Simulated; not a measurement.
A first try at an active-space calculation of CH₂N₂, SMILES N=C=N, using the DFT code, driven from Python.

The script, `run_cas.py`:
```python
import warnings

import dft

warnings.simplefilter("ignore", dft.DeckWarning)

molecule = (
    dft.Crystal.molecule()
    .atom("N", [-1.0993, -0.144, 0.2404])
    .atom("C", [-0.0114, -0.0091, -0.0043])
    .atom("N", [1.0997, 0.0882, -0.2493])
    .atom("H", [-1.6131, 0.3905, -0.5021])
    .atom("H", [1.674, -0.3993, 0.4739])
)

base = (
    molecule.calculation()
    .basis(gaussian="6-31G*")
    .stress()
    .correlation(active_electrons=2, active_orbitals=2)
)
for method in ["sc_nevpt2"]:
    summary = (base if method is None else base.correlation(method)).run().report
    space = summary["configurations"]
    state = space["states"][0]
    print(method or "casscf", f"total {summary['free_energy_ev'] / 27.211386246:.6f} Ha, active-space state {state['energy']['hartree']:.6f} Ha, mean field {summary['reference_energy_ev'] / 27.211386246:.6f} Ha")
    print("  determinants", state["n_determinants"], " natural occupations", [round(n, 3) for n in space["natural_occupations"]])
print("effectively unpaired electrons, sum of min(n, 2 - n):", round(sum(min(n, 2 - n) for n in space["natural_occupations"]), 3))
```

```console
$ python run_cas.py
Traceback (most recent call last):
  File "run_cas.py", line 23, in <module>
    summary = (base if method is None else base.correlation(method)).run().report
              ~~~~~~~~~~~~~~~~~~~~~~~~~~~~~~~~~~~~~~~~~~~~~~~~~~~~~~~~~~^^
  ...
dft.RefusalError: invalid value for `basis.gaussian`: such a run doesn't read output.stress; remove what it names
```
(Library frames cut from the traceback.)

Why does it end like this?

The fault: a molecule has no stress. The correction:

```diff
--- before
+++ after
@@ -18,3 +18,2 @@
     .basis(gaussian="6-31G*")
-    .stress()
     .correlation(active_electrons=2, active_orbitals=2)
```

After the fix:

```console
$ python run_cas.py
sc_nevpt2 total -148.260921 Ha, active-space state -147.849754 Ha, mean field -147.832736 Ha
  determinants 4  natural occupations [1.982, 0.018]
effectively unpaired electrons, sum of min(n, 2 - n): 0.035
```

What to keep in mind:
- Total energies depend on the basis set; only differences at equal settings carry meaning.
- The geometry is a force-field or estimated start, not a minimum of this method, and the basis set is short of its limit. The active space starts as a window about the frontier orbitals and is then optimised, not chosen by chemistry.
- Hardware and time: 2.7 s on 1 thread of Arm Neoverse V1, with other jobs on the host, peak memory 0.14 GiB.
